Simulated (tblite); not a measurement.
**C4H7F (SMILES C/C=C(\C)F): a chain of runs**

Aim: a geometry optimisation (GFN1-xTB), then a structure relaxation, then a structure relaxation, then a geometry optimisation, then a geometry optimisation, then a geometry optimisation of C4H7F. The setting varied is the optimiser. Input form: an ASE script.

Program for the calculation: tblite 0.8.0.

## Step 1: The structure to begin with

C4H7F: 12 atoms, total charge 0, spin state singlet. As SMILES, `C/C=C(\C)F`. The shape is that of a GFN2-xTB optimisation. The run starts from this shape.

Bond lengths: C1–C2 1.495 Å, C2–C3 1.323 Å, C3–C4 1.492 Å, C3–F5 1.360 Å, C1–H6 1.085 Å, C1–H7 1.090 Å, C1–H8 1.090 Å, C2–H9 1.079 Å, C4–H10 1.089 Å, C4–H11 1.089 Å, C4–H12 1.087 Å. Some angles: C1–C2–C3 122.6°, C2–C3–C4 127.3°, C2–C3–F5 119.0°, C4–C3–F5 113.7°, C1–C2–H9 118.2°, C3–C2–H9 119.2°, C2–C1–H6 110.6°, C2–C1–H7 110.7°, C2–C1–H8 110.7°, C3–C4–H10 110.5°.

## Step 2: A geometry optimisation at GFN1-xTB (run 1)

Contents of start.xyz:

```xyz
12

C     -1.492110     0.538080    -0.010840
C     -0.280690     0.557280     0.865450
C      0.853370    -0.034010     0.526140
C      1.136280    -0.795520    -0.725110
F      1.911180     0.029660     1.378030
H     -2.306780     1.086950     0.451070
H     -1.274960     0.988000    -0.979500
H     -1.821340    -0.485270    -0.191200
H     -0.342530     1.076460     1.808880
H      0.998150    -0.159120    -1.598340
H      0.459110    -1.644020    -0.815660
H      2.160310    -1.158490    -0.708920
```

Contents of xtb_job.py:

```python
"""GFN1-xTB geometry optimisation with ASE"""
import json
import numpy as np
from ase.io import read
from tblite.ase import TBLite
from ase.units import kcal, mol as mol_
from ase.units import Debye
from ase.optimize import BFGS

atoms = read("start.xyz")
start = atoms.get_positions()

atoms.calc = TBLite(method="GFN1-xTB", charge=0, verbosity=0)
opt = BFGS(atoms, trajectory="opt.traj", logfile="-")
done = opt.run(fmax=0.02, steps=300)
print("converged:", done, "after", opt.nsteps, "steps")
print(f"Potential energy: {atoms.get_potential_energy() / (kcal / mol_):.6f} kcal/mol")
print(f"Dipole: {np.linalg.norm(atoms.get_dipole_moment()) / Debye:.4f} D")
for a, q in zip(atoms, atoms.get_charges()):
    print(f"{a.symbol}{a.index + 1} {q:+.4f}")
print("Final positions (angstrom):")
for a in atoms:
    print(f"{a.symbol:<2} {a.x:12.6f} {a.y:12.6f} {a.z:12.6f}")
print(f"largest displacement {np.linalg.norm(atoms.positions - start, axis=1).max():.4f} angstrom")
json.dump(dict(energy=atoms.get_potential_energy(), forces=atoms.get_forces().tolist(), dipole=atoms.get_dipole_moment().tolist(), charges=atoms.get_charges().tolist(),
               symbols=atoms.get_chemical_symbols(), start=start.tolist(), final=atoms.positions.tolist(), success=bool(done)), open("results.json", "w"))
```

The run is started by

```sh
$ python xtb_job.py
```

What it wrote:

```text
Step     Time          Energy          fmax
BFGS:    0 hh:mm:ss     -472.308269        0.593396
BFGS:    1 hh:mm:ss     -472.314490        0.121708
BFGS:    2 hh:mm:ss     -472.315353        0.081626
BFGS:    3 hh:mm:ss     -472.315885        0.072627
BFGS:    4 hh:mm:ss     -472.316168        0.057498
BFGS:    5 hh:mm:ss     -472.316312        0.039057
BFGS:    6 hh:mm:ss     -472.316411        0.024611
BFGS:    7 hh:mm:ss     -472.316506        0.031586
BFGS:    8 hh:mm:ss     -472.316608        0.032732
BFGS:    9 hh:mm:ss     -472.316695        0.024236
BFGS:   10 hh:mm:ss     -472.316773        0.023243
BFGS:   11 hh:mm:ss     -472.316843        0.023643
BFGS:   12 hh:mm:ss     -472.316922        0.031408
BFGS:   13 hh:mm:ss     -472.317022        0.032963
BFGS:   14 hh:mm:ss     -472.317137        0.030137
BFGS:   15 hh:mm:ss     -472.317245        0.024465
BFGS:   16 hh:mm:ss     -472.317327        0.023209
BFGS:   17 hh:mm:ss     -472.317383        0.017869
converged: True after 17 steps
Potential energy: -10891.897682 kcal/mol
Dipole: 2.1589 D
C1 -0.0743
C2 -0.0993
C3 +0.2373
C4 -0.1043
F5 -0.2615
H6 +0.0364
H7 +0.0341
H8 +0.0342
H9 +0.0507
H10 +0.0453
H11 +0.0453
H12 +0.0561
Final positions (angstrom):
C     -1.503383     0.544032    -0.007150
C     -0.281105     0.559437     0.867782
C      0.849270    -0.035267     0.520705
C      1.148443    -0.801240    -0.727712
F      1.898227     0.022964     1.358368
H     -2.315856     1.096171     0.461713
H     -1.290557     0.999326    -0.977204
H     -1.838914    -0.480501    -0.184317
H     -0.341877     1.079885     1.815577
H      1.019257    -0.170304    -1.609025
H      0.479441    -1.658220    -0.825278
H      2.177044    -1.156283    -0.693460
largest displacement 0.0266 angstrom
```

It took 0.69 s on 1 thread of Intel Xeon Platinum 8488C (Sapphire Rapids), shared host.

The path in brief:

```
step  energy from the first frame kept (eV)  largest force (eV/Å)
   0                                 0.0000                0.5934
   1                                -0.0062                0.1217
   2                                -0.0071                0.0816
   3                                -0.0076                0.0726
   4                                -0.0079                0.0575
   5                                -0.0080                0.0391
   6                                -0.0081                0.0246
   7                                -0.0082                0.0316
   8                                -0.0083                0.0327
   9                                -0.0084                0.0242
  10                                -0.0085                0.0232
  11                                -0.0086                0.0236
  12                                -0.0087                0.0314
  13                                -0.0088                0.0330
  14                                -0.0089                0.0301
  15                                -0.0090                0.0245
  16                                -0.0091                0.0232
  17                                -0.0091                0.0179
```

After the run. Bond lengths: C1–C2 1.503 Å, C2–C3 1.324 Å, C3–C4 1.495 Å, C3–F5 1.344 Å, C1–H6 1.088 Å, C1–H7 1.093 Å, C1–H8 1.093 Å, C2–H9 1.083 Å, C4–H10 1.092 Å, C4–H11 1.092 Å, C4–H12 1.089 Å. Some angles: C1–C2–C3 122.5°, C2–C3–C4 128.3°, C2–C3–F5 118.9°, C4–C3–F5 112.7°, C1–C2–H9 117.9°, C3–C2–H9 119.6°, C2–C1–H6 110.5°, C2–C1–H7 110.7°, C2–C1–H8 110.7°, C3–C4–H10 110.8°.

## Step 3: A geometry optimisation at GFN1-xTB (run 2)

Contents of input.xyz:

```xyz
12

C     -1.492110     0.538080    -0.010840
C     -0.280690     0.557280     0.865450
C      0.853370    -0.034010     0.526140
C      1.136280    -0.795520    -0.725110
F      1.911180     0.029660     1.378030
H     -2.306780     1.086950     0.451070
H     -1.274960     0.988000    -0.979500
H     -1.821340    -0.485270    -0.191200
H     -0.342530     1.076460     1.808880
H      0.998150    -0.159120    -1.598340
H      0.459110    -1.644020    -0.815660
H      2.160310    -1.158490    -0.708920
```

Contents of calc.py:

```python
"""GFN1-xTB geometry optimisation with ASE"""
import json
import numpy as np
from ase.io import read
from tblite.ase import TBLite
from ase.units import kJ, mol as mol_
from ase.units import Debye
from ase.optimize import LBFGS

mol = read("input.xyz")
start = mol.get_positions()

mol.calc = TBLite(method="GFN1-xTB", verbosity=0)
opt = LBFGS(mol, trajectory="opt.traj", logfile="-")
done = opt.run(fmax=0.02, steps=300)
print("converged:", done, "after", opt.nsteps, "steps")
print(f"E: {mol.get_potential_energy() / (kJ / mol_):.6f} kJ/mol")
print(f"Dipole: {np.linalg.norm(mol.get_dipole_moment()) / Debye:.4f} D")
for a, q in zip(mol, mol.get_charges()):
    print(f"{a.symbol}{a.index + 1} {q:+.4f}")
print("Final positions (angstrom):")
for a in mol:
    print(f"{a.symbol:<2} {a.x:12.6f} {a.y:12.6f} {a.z:12.6f}")
print(f"largest displacement {np.linalg.norm(mol.positions - start, axis=1).max():.4f} angstrom")
json.dump(dict(energy=mol.get_potential_energy(), forces=mol.get_forces().tolist(), dipole=mol.get_dipole_moment().tolist(), charges=mol.get_charges().tolist(),
               symbols=mol.get_chemical_symbols(), start=start.tolist(), final=mol.positions.tolist(), success=bool(done)), open("results.json", "w"))
```

The run is started by

```sh
$ python calc.py
```

What it wrote:

```text
Step     Time          Energy          fmax
LBFGS:    0 hh:mm:ss     -472.308269        0.593396
LBFGS:    1 hh:mm:ss     -472.314490        0.121708
LBFGS:    2 hh:mm:ss     -472.315353        0.081626
LBFGS:    3 hh:mm:ss     -472.315885        0.072627
LBFGS:    4 hh:mm:ss     -472.316168        0.057498
LBFGS:    5 hh:mm:ss     -472.316312        0.039057
LBFGS:    6 hh:mm:ss     -472.316411        0.024611
LBFGS:    7 hh:mm:ss     -472.316506        0.031586
LBFGS:    8 hh:mm:ss     -472.316608        0.032732
LBFGS:    9 hh:mm:ss     -472.316695        0.024236
LBFGS:   10 hh:mm:ss     -472.316773        0.023243
LBFGS:   11 hh:mm:ss     -472.316843        0.023643
LBFGS:   12 hh:mm:ss     -472.316922        0.031408
LBFGS:   13 hh:mm:ss     -472.317022        0.032963
LBFGS:   14 hh:mm:ss     -472.317137        0.030137
LBFGS:   15 hh:mm:ss     -472.317245        0.024465
LBFGS:   16 hh:mm:ss     -472.317327        0.023209
LBFGS:   17 hh:mm:ss     -472.317383        0.017869
converged: True after 17 steps
E: -45571.699900 kJ/mol
Dipole: 2.1589 D
C1 -0.0743
C2 -0.0993
C3 +0.2373
C4 -0.1043
F5 -0.2615
H6 +0.0364
H7 +0.0341
H8 +0.0342
H9 +0.0507
H10 +0.0453
H11 +0.0453
H12 +0.0561
Final positions (angstrom):
C     -1.503383     0.544032    -0.007150
C     -0.281105     0.559437     0.867782
C      0.849270    -0.035267     0.520705
C      1.148443    -0.801240    -0.727712
F      1.898227     0.022964     1.358368
H     -2.315856     1.096171     0.461713
H     -1.290557     0.999326    -0.977204
H     -1.838914    -0.480501    -0.184317
H     -0.341877     1.079885     1.815577
H      1.019257    -0.170304    -1.609025
H      0.479441    -1.658220    -0.825278
H      2.177044    -1.156283    -0.693460
largest displacement 0.0266 angstrom
```

It took 0.85 s on 1 thread of Intel Xeon Platinum 8488C (Sapphire Rapids), shared host.

Steps, from the record of the run:

```
step  energy from the first frame kept (eV)  largest force (eV/Å)
   0                                 0.0000                0.5934
   1                                -0.0062                0.1217
   2                                -0.0071                0.0816
   3                                -0.0076                0.0726
   4                                -0.0079                0.0575
   5                                -0.0080                0.0391
   6                                -0.0081                0.0246
   7                                -0.0082                0.0316
   8                                -0.0083                0.0327
   9                                -0.0084                0.0242
  10                                -0.0085                0.0232
  11                                -0.0086                0.0236
  12                                -0.0087                0.0314
  13                                -0.0088                0.0330
  14                                -0.0089                0.0301
  15                                -0.0090                0.0245
  16                                -0.0091                0.0232
  17                                -0.0091                0.0179
```

After the run. Bond lengths: C1–C2 1.503 Å, C2–C3 1.324 Å, C3–C4 1.495 Å, C3–F5 1.344 Å, C1–H6 1.088 Å, C1–H7 1.093 Å, C1–H8 1.093 Å, C2–H9 1.083 Å, C4–H10 1.092 Å, C4–H11 1.092 Å, C4–H12 1.089 Å. Some angles: C1–C2–C3 122.5°, C2–C3–C4 128.3°, C2–C3–F5 118.9°, C4–C3–F5 112.7°, C1–C2–H9 117.9°, C3–C2–H9 119.6°, C2–C1–H6 110.5°, C2–C1–H7 110.7°, C2–C1–H8 110.7°, C3–C4–H10 110.8°.

Runs 3 to 5 aren't shown in full; the table further down has their settings and results.

## Step 4: A structure relaxation at GFN1-xTB (run 6)

input.xyz is that of step 3.

Contents of script.py:

```python
"""GFN1-xTB geometry optimisation with ASE"""
import json
import numpy as np
from ase.io import read
from tblite.ase import TBLite
from ase.units import kcal, mol as mol_
from ase.units import Debye
from ase.optimize import MDMin

mol = read("input.xyz")
start = mol.get_positions()

mol.calc = TBLite(method="GFN1-xTB", verbosity=0)
opt = MDMin(mol, trajectory="opt.traj", logfile="-")
done = opt.run(fmax=0.02, steps=300)
print("converged:", done, "after", opt.nsteps, "steps")
print(f"Energy: {mol.get_potential_energy() / (kcal / mol_):.6f} kcal/mol")
print(f"Dipole: {np.linalg.norm(mol.get_dipole_moment()) / Debye:.4f} D")
for a, q in zip(mol, mol.get_charges()):
    print(f"{a.symbol}{a.index + 1} {q:+.4f}")
print("Final positions (angstrom):")
for a in mol:
    print(f"{a.symbol:<2} {a.x:12.6f} {a.y:12.6f} {a.z:12.6f}")
print(f"largest displacement {np.linalg.norm(mol.positions - start, axis=1).max():.4f} angstrom")
json.dump(dict(energy=mol.get_potential_energy(), forces=mol.get_forces().tolist(), dipole=mol.get_dipole_moment().tolist(), charges=mol.get_charges().tolist(),
               symbols=mol.get_chemical_symbols(), start=start.tolist(), final=mol.positions.tolist(), success=bool(done)), open("results.json", "w"))
```

The run is started by

```sh
$ python script.py
```

What it wrote:

```text
Step     Time          Energy          fmax
MDMin:    0 hh:mm:ss     -472.308269        0.593396
MDMin:    1 hh:mm:ss     -472.314472        0.235428
MDMin:    2 hh:mm:ss     -472.315438        0.115874
MDMin:    3 hh:mm:ss     -472.315744        0.155850
MDMin:    4 hh:mm:ss     -472.315763        0.182401
MDMin:    5 hh:mm:ss     -472.315762        0.234671
MDMin:    6 hh:mm:ss     -472.313983        0.549358
MDMin:    7 hh:mm:ss     -472.295219        1.743588
MDMin:    8 hh:mm:ss     -472.093303        4.858199
MDMin:    9 hh:mm:ss     -470.381311       22.852262
[... 287 lines of this table left out ...]
MDMin:  297 hh:mm:ss     -471.531481       11.083179
MDMin:  298 hh:mm:ss     -470.669959        9.999823
MDMin:  299 hh:mm:ss     -471.531494       11.083070
MDMin:  300 hh:mm:ss     -470.669954        9.999825
converged: False after 300 steps
Energy: -10853.907078 kcal/mol
Dipole: 2.0097 D
C1 -0.0629
C2 -0.1332
C3 +0.2166
C4 -0.0950
F5 -0.2233
H6 +0.0328
H7 +0.0298
H8 +0.0300
H9 +0.0501
H10 +0.0510
H11 +0.0510
H12 +0.0531
Final positions (angstrom):
C     -1.520150     0.550638    -0.006016
C     -0.397467     0.625978     0.913939
C      0.971586    -0.095429     0.491258
C      1.164117    -0.808167    -0.730056
F      1.910749     0.024626     1.369921
H     -2.358400     1.110354     0.458272
H     -1.316545     1.008722    -0.974526
H     -1.865012    -0.468969    -0.182631
H     -0.343404     1.088783     1.831682
H      1.041551    -0.181282    -1.616782
H      0.501506    -1.671215    -0.832226
H      2.211459    -1.184039    -0.722834
largest displacement 0.1439 angstrom
```

Run time: 2.4 s. Hardware: 1 thread of Intel Xeon Platinum 8488C (Sapphire Rapids), shared host.

The run stopped without converging.

## Step 5: All runs side by side

```
run       optimiser    energy (Eh)  dipole moment (D)  wall time
  1            BFGS     -17.357344               2.16     0.69 s
  2           LBFGS     -17.357344               2.16     0.85 s
  3  BFGSLineSearch     -17.357348               2.16     0.75 s
  4            FIRE     -17.357316               2.16     0.83 s
  5           FIRE2     -17.357312               2.17     0.65 s
  6           MDMin  not converged                  –      2.4 s
```

## Step 6: Results

| quantity | value |
| --- | --- |
| run 5, GFN1-xTB: total energy at the end | -17.35731 Eh |
| run 5, GFN1-xTB: dipole moment | 2.17 D |

The lowest energy is that of run 3; the highest lies 0.001 eV above it. All runs together took 6.1 s, the longest 2.4 s. 1 of the 6 runs did not end normally.
